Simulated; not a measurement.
A nudged elastic band was laid between two geometries of H + H4Si (6 atoms, charge 0, multiplicity 2).

Method: UKS PBE-D4/def2-TZVP.

```yaml
movable_images: 7
climbing_image: yes
spring: 5.0 eV/Å²
optimiser: quadratic models (default)
start_path: through a guess of the saddle point
force_threshold: 0.05 eV/Å
iteration_limit: 60
end_points: relaxed
```

Image 0:

```xyz
6
Properties=species:S:1:pos:R:3
H -0.648 -0.384 -0.154
Si 0.619 0.354 0.129
H -3.106 -1.775 -0.647
H 0.599 0.865 1.532
H 0.751 1.504 -0.814
H 1.784 -0.564 -0.046
```

Image 8:

```xyz
6
Properties=species:S:1:pos:R:3
H -1.521 -0.880 -0.324
Si 1.211 0.698 0.260
H -2.164 -1.245 -0.463
H 0.381 0.747 1.502
H 0.526 1.390 -0.875
H 1.566 -0.709 -0.100
```

Question: Which bonds break or form, and what moves?

Answer: Bonds broken: H1–Si2. Bonds formed: H1–H3. H + H4Si becomes H2 + H3Si.

Question: What energy profile does the band end with?

Answer: The forces met the threshold. The highest image is number 3 of 0 to 8, 4.5 kJ/mol above the first end and 61.9 kJ/mol above the last; the last end lies 57.4 kJ/mol below the first. A vibrational analysis at the climbing image gives one clearly imaginary mode, 461i cm⁻¹: a first-order saddle point.

```
image  path coordinate (Å)  energy (kJ/mol)  H1–Si2 (Å)  H1–H3 (Å)
    0                 0.00              0.0        1.49       2.87
    1                 0.40              0.3        1.49       2.43
    2                 0.81              1.9        1.50       1.99
    3                 1.21              4.5        1.53       1.52
    4                 2.11            -53.8        2.58       0.76
    5                 3.02            -57.3        3.35       0.75
    6                 3.92            -57.4        3.25       0.75
    7                 4.83            -57.2        3.55       0.75
    8                 5.73            -57.4        3.21       0.75
```

Question: What is the geometry of the highest image?

Answer: 
```xyz
6
Properties=species:S:1:pos:R:3
H -0.860 -0.496 -0.184
Si 0.442 0.255 0.095
H -2.157 -1.243 -0.463
H 0.421 0.764 1.499
H 0.561 1.399 -0.858
H 1.593 -0.679 -0.089
```

Question: What are the harmonic wavenumbers there?

Answer: 461i, 192, 192, 853, 879, 879, 935, 935, 1730, 2170, 2187, 2187 cm⁻¹.

The band took 22 iterations and roughly 4 core-minutes.

Time of the run: 110 s on 2 threads of Arm Neoverse V1, on a shared host, peak memory 0.12 GiB.
